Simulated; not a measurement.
**C3O: harmonic frequencies at the relaxed geometry**

At which frequencies does C3O vibrate? The task is harmonic frequencies at the relaxed geometry, for C3O.

Program: an electronic-structure code through its Python package. Level of theory: Hartree-Fock/6-31G*. These are calculated values, not measurements.

## 1. Starting point

Bond lengths: C1–C2 1.205 Å, C2–C3 1.412 Å, C3–O4 1.128 Å. Angles: C1–C2–C3 180.0°, C2–C3–O4 180.0°.

The script reads c3o.xyz:

```xyz
4

C     1.80020   -0.51430    0.27330
C     0.65330   -0.18670    0.09920
C    -0.69010    0.19720   -0.10470
O    -1.76340    0.50380   -0.26770
```

## 2. The code

c3o.py

```python
"""Vibrations and zero-point energy of C3O."""

from dataclasses import dataclass
import itertools
import warnings

import dft as az
from ase.data import atomic_numbers, covalent_radii
import numpy as np


@dataclass(frozen=True)
class RunConfig:
    basis: str = "6-31G*"
    xc: str = "HF"


cfg = RunConfig()

warnings.simplefilter("ignore", az.DeckWarning)

c3o = az.Crystal.molecule_from_extxyz("c3o.xyz")

calc = (
    c3o.calculation()
    .basis(gaussian=cfg.basis)  # atom-centred Gaussian functions
    .functional(cfg.xc)
)
symbols = [site.symbol for site in c3o.cartesian_sites]
start = np.array([site.position_ang for site in c3o.cartesian_sites], dtype=float)
def progress(event):
    if event["event"] == "relax_step":
        row = event["data"]
        print(f"step {row['step']:3d}  E = {row['lagrangian_ev']:.6f} eV  largest force component {row['allowed_force_max_ev_ang']:.4f} eV/A")


data = calc.relax(force_tolerance=0.003, max_steps=100).session().plan().execute(on_event=progress).report
end = np.array(data["positions_ang"])

# pairs closer than 1.2 times the sum of covalent radii, before or after
radius = [covalent_radii[atomic_numbers[s]] for s in symbols]
span = lambda where, i, j: np.linalg.norm(where[i] - where[j])
bonded = [(i, j) for i, j in itertools.combinations(range(len(symbols)), 2) if min(span(start, i, j), span(end, i, j)) < 1.2 * (radius[i] + radius[j])]
print("pair        before    after (A)")
for i, j in bonded:
    print(f"{symbols[i]}{i}-{symbols[j]}{j}".ljust(10), f"{span(start, i, j):8.4f} {span(end, i, j):8.4f}")

# same settings at the minimum
minimum = az.Crystal.molecule()
for symbol, place in zip(symbols, end):
    minimum = minimum.atom(symbol, place.tolist())
vibrating = (
    minimum.calculation()
    .basis(gaussian=cfg.basis)  # atom-centred Gaussian functions
    .functional(cfg.xc)
    .phonons(temperatures=(298.15, 498.15, 100))
)
vib = vibrating.run(threads=1, pin="off").report["vibrations"]
sums = vib["harmonic_sums"]
modes = [m["omega_inv_cm"] for m in sums["modes_at_gamma"] if m["rigid_motion"] == "no"]
print("frequencies (1/cm):", " ".join(f"{w:.0f}" for w in modes))
print("imaginary modes:", sum(w < 0 for w in modes), " zero-point energy:", round(sums["zero_point_energy_ev"], 4), "eV")
print("T (K)   F_vib (eV)   S_vib (meV/K)   C_vib (meV/K)")
for row in zip(sums["temperatures_k"], sums["vibrational_free_energy_ev"], vib["entropy_ev_per_k"], vib["heat_capacity_ev_per_k"]):
    print(f"{row[0]:6.1f} {row[1]:11.4f} {1000 * row[2]:13.4f} {1000 * row[3]:15.4f}")
```

## 3. What the engine is handed

The engine receives this input (first run):

```yaml
crystal:
  periodic: [false, false, false]
  atoms:
    - { symbol: C, position_ang: [1.8002, -0.5143, 0.2733] }
    - { symbol: C, position_ang: [0.6533, -0.1867, 0.0992] }
    - { symbol: C, position_ang: [-0.6901, 0.1972, -0.1047] }
    - { symbol: O, position_ang: [-1.7634, 0.5038, -0.2677] }
basis:
  gaussian:
    orbitals: "6-31G*"
hamiltonian:
  xc: hf
relax:
  f_tol: 0.003
  max_steps: 100
```

## 4. Running it

Launch:

```sh
> python c3o.py
```

Output:

```text
step   1  E = -5124.122058 eV  largest force component 10.0006 eV/A
step   2  E = -5124.594610 eV  largest force component 2.3764 eV/A
step   3  E = -5124.614342 eV  largest force component 0.2552 eV/A
step   4  E = -5124.615786 eV  largest force component 0.0456 eV/A
step   5  E = -5124.615810 eV  largest force component 0.0003 eV/A
pair        before    after (A)
C0-C1        1.2054   1.2556
C1-C2        1.4120   1.2951
C2-O3        1.1281   1.1289
frequencies (1/cm): 160 160 683 683 1044 2163 2484
imaginary modes: 0  zero-point energy: 0.4573 eV
T (K)   F_vib (eV)   S_vib (meV/K)   C_vib (meV/K)
 298.1      0.4232        0.2534          0.2536
 398.1      0.3937        0.3344          0.3064
 498.1      0.3566        0.4076          0.3476
```

Wall time 16 s (1 thread of Arm Neoverse V1, shared host); peak memory 0.18 GiB.

## 5. What changed from run to run

The engine's inputs for the other runs:

Run 2, against run 1:

```diff
@@ -4,4 +4,4 @@
-    - { symbol: C, position_ang: [1.8002, -0.5143, 0.2733] }
-    - { symbol: C, position_ang: [0.6533, -0.1867, 0.0992] }
-    - { symbol: C, position_ang: [-0.6901, 0.1972, -0.1047] }
-    - { symbol: O, position_ang: [-1.7634, 0.5038, -0.2677] }
+    - { symbol: C, position_ang: [1.7806441831193631, -0.5087013552669257, 0.27034443343578174] }
+    - { symbol: C, position_ang: [0.5859500227488637, -0.1674568553546367, 0.0889704665387537] }
+    - { symbol: C, position_ang: [-0.6462741558584163, 0.18464241745951473, -0.09807805835955964] }
+    - { symbol: O, position_ang: [-1.7203200500098106, 0.4915157931620478, -0.26113684161497586] }
@@ -13,3 +13,5 @@
-relax:
-  f_tol: 0.003
-  max_steps: 100
+phonons:
+  temperatures:
+    t_min: 298.15
+    t_max: 498.15
+    t_step: 100.0
```

## 6. The runs side by side

One row for each of the 2 runs:

```
run  kind of run  energy from run 2 (eV)  SCF cycles in all  CPU time (s)
  1   relaxation                  0.0000                 46           3.5
  2      phonons                  0.0000                138            12
```

## 7. How the relaxation of run 1 went

The steps of the relaxation:

```csv
step,energy from step 1 (eV),largest force component (eV/Å)
1,0.0000,10.0006
2,-0.4726,2.3764
3,-0.4923,0.2552
4,-0.4937,0.0456
5,-0.4938,0.0003
```

Step 1 is the start.

Before: Bond lengths: C1–C2 1.205 Å, C2–C3 1.412 Å, C3–O4 1.128 Å. Angles: C1–C2–C3 180.0°, C2–C3–O4 180.0°.

After: Bond lengths: C1–C2 1.256 Å, C2–C3 1.295 Å, C3–O4 1.129 Å. Angles: C1–C2–C3 180.0°, C2–C3–O4 180.0°.

## 8. Vibrations

Frequencies (cm⁻¹; negative: imaginary): 160, 160, 683, 683, 1044, 2163, 2484.

## 9. Summary of results

```
                             quantity        value
                        runs compared            2
     moves of the relaxation of run 1            4
               energy gained in run 1     0.494 eV
last largest force component of run 1  0.0003 eV/Å
                    highest frequency    2484 cm⁻¹
                      imaginary modes            0
                    zero-point energy     0.457 eV
```

In words: Run 1: The relaxation took 4 moves; the largest shift is 0.071 Å, of atom 2 (C). All frequencies are real, so the geometry is a minimum. The values are harmonic; measured fundamentals also hold anharmonic shifts, mostly downward for stretches. The frequencies are harmonic and unscaled, in a modest basis.
